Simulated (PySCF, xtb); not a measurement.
acetic acid cation (C2H4O2), SMILES CC(=O)O (connectivity only; charge and spin as stated), charge +1, multiplicity 2. The values are those of a single conformer.

Harmonic wavenumbers (cm⁻¹) from xtb with GFN2-xTB at its own minimum, in rising order: 141, 337, 519, 547, 635, 767, 870, 937, 1105, 1176, 1227, 1281, 1348, 1792, 2905, 2942, 2964, 3249.

Problem. What does B3LYP-D3(BJ)/def2-SVP run with PySCF give at its own minimum? (An estimate is asked for; the answer gives what the named calculation found.)

Solution. 120, 362, 468, 546, 672, 866, 968, 978, 1183, 1251, 1345, 1410, 1419, 1601, 3002, 3100, 3148, 3632. Paired by order, the mean absolute difference is 103 cm⁻¹ and the zero-point energies are 35.4 and 37.3 kcal/mol.
